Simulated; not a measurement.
in.yaml

```yaml
crystal:
  periodic: [false, false, false]
  atoms:
    - {symbol: Ga, position_ang: [-0.000007, -0.160848, 2.704498]}
    - {symbol: Ga, position_ang: [-0.000033, -0.165630, 0.427603]}
    - {symbol: O, position_ang: [0.000020, -0.265468, -1.348973]}
    - {symbol: H, position_ang: [0.000020, 0.591945, -1.783128]}
basis:
  gaussian: {orbitals: cc-pVDZ, point_charges: [{charge: -0.50, position_ang: [2.815, -0.647, -0.148]}]}
magnetization: {spin_polarized: false, initial_magnetization: 1}
correlation: {method: ccsd, electrons: outside_noble_gas}
output: {forces: true}
```

```sh
$ dft run in.yaml --threads 1 --pin off --events-out ev --progress --plain --max-ram 2393MiB
```

Task: Roughly how long does this take on 1 thread of Arm Neoverse V2, shared host, and how much host memory?

Result: 32 s wall and 0.24 GiB.

```
819 factors; integrals over basis functions are off by at most 1.2e-3 eV
mean field evaluation 1: about -106716.4509 eV, gradient 3.8e1 eV
mean field evaluation 2: about -106716.4611 eV, gradient 3.8e1 eV
mean field evaluation 4: about -106719.7398 eV, gradient 2.3e0 eV
mean field evaluation 8: about -106719.8036 eV, gradient 1.4e-1 eV
mean field evaluation 16: about -106717.8724 eV, gradient 3.1e1 eV
mean field evaluation 32: about -106719.4957 eV, gradient 2.2e-1 eV
mean field evaluation 64: about -106719.4954 eV, gradient 5.6e-4 eV
mean field evaluation 96: about -106717.8901 eV, gradient 6.9e-3 eV
mean field evaluation 128: about -106717.5967 eV, gradient 3.1e1 eV
mean field evaluation 160: about -106716.5556 eV, gradient 1.9e-1 eV
mean field evaluation 192: about -106717.3327 eV, gradient 4.9e-1 eV
mean field evaluation 224: about -106716.1502 eV, gradient 5.7e-1 eV
mean field -106719.80443307 eV, -3921.8804756337 hartree, gradient 1.9e-6 eV, S^2 0.750000; 9 other end points of the search recorded, 0 dependent functions left out
mean field evaluation 256: about -106719.8628 eV, gradient 1.8e-1 eV
mean field evaluation 288: about -106719.8704 eV, gradient 1.5e-1 eV
determinant -106719.80443307 eV, -3921.8804756337 hartree, with singles and doubles -106728.12561352 eV, -3922.1862733749 hartree
determinant -106719.49539184 eV, -3921.8691185782 hartree, with singles and doubles -106727.81761732 eV, -3922.1749547234 hartree
determinant -106717.89012870 eV, -3921.8101262456 hartree, with singles and doubles -106726.21110846 eV, -3922.1159166117 hartree
determinant -106717.31683653 eV, -3921.7890581469 hartree, with singles and doubles -106725.60977399 eV, -3922.0938179775 hartree
determinant -106716.55580017 eV, -3921.7610905766 hartree, with singles and doubles -106725.07851293 eV, -3922.0742944937 hartree
determinant -106719.80443307 eV, -3921.8804756337 hartree, with singles and doubles -106728.12575529 eV, -3922.1862785849 hartree
determinant -106719.49539184 eV, -3921.8691185782 hartree, with singles and doubles -106727.81790006 eV, -3922.1749651140 hartree
29 core orbitals not correlated, not the lowest: weight in the atoms' cores, before any rotation towards them, 0.828 or more for the frozen orbitals, at most 0.236 for the correlated occupied ones
reference -106719.80443307 eV, -3921.8804756337 hartree; 7, 6 occupied and 37, 38 virtual orbitals, 819 factors
second order -7.63448014 eV of doubles, -0.03205625 eV of singles
cycle   1  -8.32132399 eV  change   -1.8e-6 eV  update   4.5e-6
cycle   2  -8.32132634 eV  change   -2.4e-6 eV  update   3.7e-6
cycle   3  -8.32132956 eV  change   -3.2e-6 eV  update   3.2e-6
cycle   4  -8.32132704 eV  change    2.5e-6 eV  update   1.7e-6
cycle   5  -8.32132630 eV  change    7.4e-7 eV  update   1.0e-6
cycle   6  -8.32132694 eV  change   -6.4e-7 eV  update   6.2e-7
cycle   7  -8.32132706 eV  change   -1.2e-7 eV  update   4.5e-7
cycle   8  -8.32132693 eV  change    1.3e-7 eV  update   3.6e-7
cycle   9  -8.32132678 eV  change    1.6e-7 eV  update   3.3e-7
cycle  10  -8.32132678 eV  change   -4.2e-9 eV  update   2.8e-7
cycle  11  -8.32132683 eV  change   -4.9e-8 eV  update   2.4e-7
cycle  12  -8.32132686 eV  change   -3.2e-8 eV  update   1.8e-7
cycle  13  -8.32132692 eV  change   -6.2e-8 eV  update   1.3e-7
the calculation of the forces begins
mean field evaluation 320: about -106719.8044 eV, gradient 1.9e-6 eV
Total energy: -106728.12575999 eV, -3922.1862787577 hartree
Atom 0 at    -0.000007    -0.160848     2.704498 Å, force     0.030947     0.019736     3.368599 eV/Å
Atom 1 at    -0.000033    -0.165630     0.427603 Å, force     0.529088    -0.141865    -2.651071 eV/Å
Atom 2 at     0.000020    -0.265468    -1.348973 Å, force    -0.354791    -0.234365    -0.745401 eV/Å
Atom 3 at     0.000020     0.591945    -1.783128 Å, force     0.135797     0.248995    -0.184143 eV/Å
Dipole moment:     0.216239     0.236323    -0.444201 e Å
```

Forces (eV/Å):
```
Ga   0.031  0.020  3.369
Ga   0.529 -0.142 -2.651
O   -0.355 -0.234 -0.745
H    0.136  0.249 -0.184
```
